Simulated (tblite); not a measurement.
Species: C₆H₅ (doublet state).
Atom-mapped SMILES: `[CH:1]=[C:2]1[CH:3]=[CH:4][CH:5]=[CH:6]1` (hydrogens: H7 on C1; H8 on C3; H9 on C4; H10 on C5; H11 on C6)

Computed geometry: GFN2-xTB, gas phase. This method treats the open shell by occupation alone, without spin polarisation.

(1) List the bond lengths, angles and torsions at this level.

## Answers

(1) 
| bond | length (pm) | order |
| --- | --- | --- |
| C1=C2 | 130.3 | double |
| C2–C3 | 146.7 | single |
| C3=C4 | 134.3 | double |
| C4–C5 | 145.1 | single |
| C5=C6 | 134.1 | double |
| C2–C6 | 148.5 | single |
| C1–H7 | 106.5 | single |
| C3–H8 | 107.3 | single |
| C4–H9 | 107.5 | single |
| C5–H10 | 107.6 | single |
| C6–H11 | 107.3 | single |

Orders are formal, as drawn. A selection of angles:
| angle | degrees |
| --- | --- |
| C2–C1–H7 | 139.3 |
| C1–C2–C3 | 127.6 |
| C1–C2–C6 | 127.5 |
| C3–C2–C6 | 104.9 |
| C2–C3–C4 | 108.6 |
| C2–C3–H8 | 122.9 |
| C4–C3–H8 | 128.5 |
| C3–C4–C5 | 109.1 |
| C3–C4–H9 | 126.9 |
| C5–C4–H9 | 124.0 |
| C4–C5–C6 | 109.6 |
| C4–C5–H10 | 124.1 |
| C6–C5–H10 | 126.3 |
| C5–C6–H11 | 129.2 |
| C2–C6–C5 | 107.8 |
| C2–C6–H11 | 122.9 |

Torsions: C1–C2–C3–C4 180° (antiperiplanar); C2–C3–C4–C5 0° (synperiplanar); C3–C4–C5–C6 0° (synperiplanar); C4–C5–C6–C2 0° (synperiplanar); C1–C2–C6–C5 180° (antiperiplanar).

The C–C distances run from 1.303 Å (C1=C2, drawn double) to 1.485 Å (C2–C6, drawn single), a spread of 0.182 Å. The 6 heavy atoms lie in one plane (0.000 Å rms). C4 (carbon bonded to 2 C and H) is planar (angles 126.9°, 124.0° and 109.1°, sum 360.0°, 0.00 Å off the plane of its three neighbours). C2 (carbon bonded to 3 C) is planar (angles 127.6°, 127.5° and 104.9°, sum 360.0°, 0.00 Å off the plane of its three neighbours). C3 (carbon bonded to 2 C and H) is planar (angles 128.5°, 122.9° and 108.6°, sum 360.0°, 0.00 Å off the plane of its three neighbours). The 5-membered ring C2–C3–C4–C5–C6 has internal angles of 104.9° to 109.6° (sum 540°, against 540° for a flat polygon); it is planar, 0.00 Å rms from its mean plane, widest ring torsion 0°. C5 (carbon bonded to 2 C and H) is planar (angles 126.3°, 124.1° and 109.6°, sum 360.0°, 0.00 Å off the plane of its three neighbours).

Point group: Cs (every atom within 0.08 Å of its image). Its GFN2-xTB frequencies are all real (lowest 182 cm⁻¹).

Hardware: one thread, Arm Neoverse V1 (aarch64), no GPU, shared host with 32 logical CPUs at a one-minute load of 36. Cost: 0.1 s wall. These figures are those of the optimisation.
